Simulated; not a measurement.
## How the Voigt–Reuss–Hill bulk modulus of 1T (CdI2-type) PtSe2 moves with the method

No measured bulk modulus is used here. The values are means of the Voigt and Reuss bounds, which lie far apart in this layered crystal (67.3 and 18.8 GPa with r²SCAN+rVV10). Under hydrostatic pressure a single crystal follows the Reuss bound, so it is much softer than the mean suggests.

```
level (code)           value (GPa)  cell (Å³/atom)
---------------------  -----------  --------------
LDA                  39.8           20.37
PBE                  17.4           26.32
PBEsol               62.9           19.83
PBE-D3(BJ)           70.1           19.79
PBE-D4               70.2           19.81
r²SCAN                  ?           23.26
r²SCAN+rVV10         43.1           21.23
HSE06                   ?           26.09
```

Problem. What belongs in the gaps?

Solution. 
- r²SCAN, value (GPa): 29.9
- HSE06, value (GPa): 19.7

Density-functional levels without +SOC have no spin–orbit coupling. LDA, PBEsol, PBE-D3(BJ), PBE-D4, r²SCAN+rVV10: the solid has no gap at this level, which affects its response. PBE, PBEsol, r²SCAN, HSE06: the cell comes from a level without a dispersion term, which matters for the spacing of layers, chains or molecules. PBE-D3(BJ), PBE-D4: the dispersion coefficients are held fixed in the derivatives. Values are at the level's own relaxed cell; LDA at the measured cell. Cutoffs and k meshes differ between the levels. The program's density-functional and Hartree–Fock values are scalar-relativistic unless marked +SOC, with PAW data made under PBE.
